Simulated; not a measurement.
Species: sum formula BN3H5, charge 0, multiplicity 2. It need not be the lowest isomer of its formula. SMILES: [NH]B(N)N
Geometry from a B3LYP-D3(BJ)/def2-TZVP optimisation:
```xyz
9

B      0.0394     0.0100    -0.0037
N      1.4919     0.0940    -0.1718
N     -0.6022    -1.2419     0.2227
N     -0.6945     1.2161    -0.1354
H      2.0107    -0.4323     0.5339
H     -0.0840    -2.1003     0.2830
H     -1.5855    -1.3862     0.0665
H     -0.2312     2.0824    -0.3444
H     -1.6732     1.3093     0.0703
```
Charge 0, spin multiplicity 2.


Property: enthalpy of formation at 298 K (from the atomisation energy, B3LYP-D3(BJ)/def2-TZVP harmonic zero-point and thermal terms from the program, and the atoms' enthalpies of formation in the G2/97 table, which holds older values for B and Si; no spin-orbit terms, and no core term in the frozen-core levels), in eV. Cores are frozen in the correlated levels unless marked. UHF or UKS for open shells. Spin-orbit coupling is left out. Non-relativistic. The coupled-cluster limit lacks core correlation, which all-electron functionals hold. Basis-set limits of correlation are two-point, X^-3; Hartree-Fock from the larger set. [CCSD(T)-MP2]/basis is that difference in the basis named.

```json
[
 {"level": "HF/cc-pVDZ", "program": "unnamed code", "enthalpy of formation at 298 K (eV)": "10.92", "minus last row": "11.47"},
 {"level": "SVWN5/def2-TZVPD", "program": "unnamed code", "enthalpy of formation at 298 K (eV)": "-6.07", "minus last row": "-5.52"},
 {"level": "BLYP-D4/def2-TZVPD", "program": "unnamed code + dftd4", "enthalpy of formation at 298 K (eV)": "-1.36", "minus last row": "-0.81"},
 {"level": "BLYP/def2-TZVPD", "program": "unnamed code", "enthalpy of formation at 298 K (eV)": "-1.06", "minus last row": "-0.51"},
 {"level": "revPBE-D4/def2-TZVPD", "program": "unnamed code + dftd4", "enthalpy of formation at 298 K (eV)": "-0.83", "minus last row": "-0.28"},
 {"level": "B3LYP-D3(BJ)/def2-TZVPD", "program": "unnamed code + dftd3", "enthalpy of formation at 298 K (eV)": "-1.18", "minus last row": "-0.63"},
 {"level": "PBE0/STO-3G", "program": "unnamed code", "enthalpy of formation at 298 K (eV)": "-3.36", "minus last row": "-2.81"},
 {"level": "PBE0-D4/def2-TZVP", "program": "unnamed code + dftd4", "enthalpy of formation at 298 K (eV)": "-0.82", "minus last row": "-0.27"},
 {"level": "PBE0/def2-TZVP", "program": "unnamed code", "enthalpy of formation at 298 K (eV)": "-0.72", "minus last row": "-0.17"},
 {"level": "r2SCANh-D4/def2-TZVPD", "program": "unnamed code + dftd4", "enthalpy of formation at 298 K (eV)": "-0.41", "minus last row": "0.14"},
 {"level": "CAM-B3LYP/def2-TZVPD", "program": "unnamed code", "enthalpy of formation at 298 K (eV)": "-1.14", "minus last row": "-0.59"},
 {"level": "B2GP-PLYP-D4/def2-TZVPD", "program": "unnamed code + dftd4", "enthalpy of formation at 298 K (eV)": "-0.25", "minus last row": "0.30"},
 {"level": "MP2/cc-pVTZ", "program": "unnamed code", "enthalpy of formation at 298 K (eV)": "0.24", "minus last row": "0.79"},
 {"level": "RI-MP2/CBS(cc-pVTZ,cc-pVQZ)", "program": "unnamed code", "enthalpy of formation at 298 K (eV)": "-0.96", "minus last row": "-0.41"},
 {"level": "SCS-MP2/cc-pVDZ", "program": "unnamed code", "enthalpy of formation at 298 K (eV)": "2.68", "minus last row": "3.23"},
 {"level": "SCS-MP2/cc-pVTZ", "program": "unnamed code", "enthalpy of formation at 298 K (eV)": "0.06", "minus last row": "0.61"},
 {"level": "CCSD(T)/6-31G", "program": "unnamed code", "enthalpy of formation at 298 K (eV)": "5.82", "minus last row": "6.37"},
 {"level": "CCSD(T)/aug-cc-pVTZ", "program": "unnamed code", "enthalpy of formation at 298 K (eV)": "0.39", "minus last row": "0.94"},
 {"level": "CCSD(T)/cc-pVTZ", "program": "unnamed code", "enthalpy of formation at 298 K (eV)": "0.68", "minus last row": "1.23"},
 {"level": "CCSD(T) with core electrons/cc-pwCVTZ", "program": "unnamed code", "enthalpy of formation at 298 K (eV)": "0.47", "minus last row": "1.02"},
 {"level": "RI-MP2/CBS(aug-cc-pVTZ,aug-cc-pVQZ)+[CCSD(T)-MP2]/aug-cc-pVTZ", "program": "unnamed code", "enthalpy of formation at 298 K (eV)": "-0.55", "minus last row": "0.00"}
]
```
